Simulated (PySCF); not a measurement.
Gas-phase reaction: 2 CH3CO (acetyl) + 2 CH3 ⇌ 2 HCHO (formaldehyde) + C4H8 (1-butene)

Method: PySCF energies (xtb for GFN2) plus ideal-gas RRHO corrections (1 bar). The comparison is the NASA 1993 polynomial table, which mixes measured and estimated data. S°(298 K) at PBE0/def2-TZVP differs from the NASA 1993 table for C4H8 (1-butene) (-15 J/mol/K); whether the harmonic model or the table's entry is off was not settled. † marks an energy on the PBE0/def2-TZVP geometry and frequencies; other levels use their own. CCSD(T) freezes the core. 6-31G* has spherical d functions here. Open shells (unrestricted): CH3CO (acetyl) (multiplicity 2), CH3 (multiplicity 2); the rest are closed-shell singlets. GFN2 has no spin-polarisation term. B3LYP is the form with VWN-RPA correlation. CCSD(T) isn't extrapolated to the basis-set limit. The harmonic model lacks anharmonicity and excited electronic states, which grow with temperature; levels with a mode under 35 cm⁻¹ are left out. Internal rotation in CH3CO (acetyl), C4H8 (1-butene) is treated as a harmonic vibration of one conformer, which makes the entropy rough. The table's entry may be an old estimate for CH3CO (acetyl) (not checked at source).

```
level               ΔH°(298 K), kJ  minus table  ΔG°(1200 K), kJ
------------------  --------------  -----------  ---------------
table                       -466.3            -           -246.7
B3LYP/6-31G*                -454.2         12.1           -202.1
B3LYP/def2-TZVP†            -439.3         27.0           -190.4
CCSD(T)/def2-SVP†           -481.0        -14.7           -232.1
GFN2-xTB                    -695.2       -228.9           -444.4
PBE/def2-TZVP†              -455.1         11.2           -206.2
PBE0/def2-TZVP              -447.4         18.9           -198.6
r2SCAN/def2-TZVP†           -409.0         57.3           -160.1
LDA/def2-TZVP†              -553.9        -87.6           -305.0
ωB97M-V/def2-TZVP†          -485.2        -18.9           -236.3
ωB97X-V/def2-TZVP†          -475.3         -9.0           -226.4
```
